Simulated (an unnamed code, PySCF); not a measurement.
Species: C₂H₅O₂Si (charge 0, doublet). It need not be the lowest isomer of its formula. 
Coordinates optimised at B3LYP-D3(BJ)/def2-TZVP (unnamed code):
```xyz
10

C      2.2595     0.3091    -0.1472
C      0.9285    -0.1489     0.1501
O      0.6733    -1.1012     0.8671
O     -0.0494     0.5784    -0.4435
Si    -1.6640     0.1486    -0.1788
H      3.0923    -0.2200     0.2894
H      2.4224     1.1602    -0.7905
H     -1.9281    -1.2122    -0.6830
H     -2.0041     0.2648     1.2518
H     -2.4062     1.1480    -0.9708
```
Charge 0, spin multiplicity 2.


Quantity: enthalpy of formation at 298 K (from the atomisation energy, B3LYP-D3(BJ)/def2-TZVP harmonic zero-point and thermal terms from PySCF, and the atoms' enthalpies of formation in the G2/97 table, which holds older values for B and Si; no spin-orbit terms, and no core term in the frozen-core levels), in eV. Correlated levels leave the core frozen unless marked. Open shells are spin-unrestricted. No spin-orbit coupling. No relativistic terms. The coupled-cluster limit lacks core correlation, which all-electron functionals hold. CBS(X,Y): correlation extrapolated as X^-3; Hartree-Fock from the larger set.

```tsv
level	program	enthalpy of formation at 298 K (eV)
PBE-D3(BJ)/def2-TZVPD	unnamed code + dftd3	-3.95
BLYP/def2-TZVPD	unnamed code	-2.68
```

Estimate the value at CCSD(T)/CBS(cc-pV(T+d)Z,cc-pV(Q+d)Z) as computed with the unnamed code.

-2.93 eV, so BLYP/def2-TZVPD differs from it by 0.25 eV.
